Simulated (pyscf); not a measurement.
Thermochemistry of product channels of O=Hf(F)–F + H atom (H•) on the doublet surface, in eV, from ωB97M-D3(BJ)/def2-TZVP energies (ideal gas, 1 atm, RRHO with modes under 100 cm⁻¹ raised to 100, one conformer, R ln 2 for rigid chiral ones). Structures and frequencies: ωB97X-D3(BJ)/def2-SVP in PySCF.

```csv
products,ΔE,ΔH(298 K),ΔG(900 K),ΔG(1200 K)
O atom (O) [triplet] + [F–HfH–F]•,+3.62,+3.68,+3.48,+3.42
[O–HfH(F)–F]•,?,-1.14,-0.18,+0.14
```

Problem. Fill in the missing entries.

Solution. 
- [O–HfH(F)–F]•, ΔE: -1.25

The channel to [O–HfH(F)–F]• turns unfavourable between 298 and 1200 K (ΔG from -0.83 eV to +0.14 eV).

These are energies of the channels, which say nothing of barriers. [O–HfH(F)–F]• lies 2.15 eV over its isomer [HO–Hf(F)–F]•, and others may lie lower still (electronic energy, ωB97M-D3(BJ)). Left out: orbital degeneracy and the spin-orbit lowering of O. Open-shell species with a d-block atom are single-reference here; other states, and whether the spin sits on metal or ligand, were not checked. Elements past Kr carry the def2 core potentials, without spin-orbit coupling.
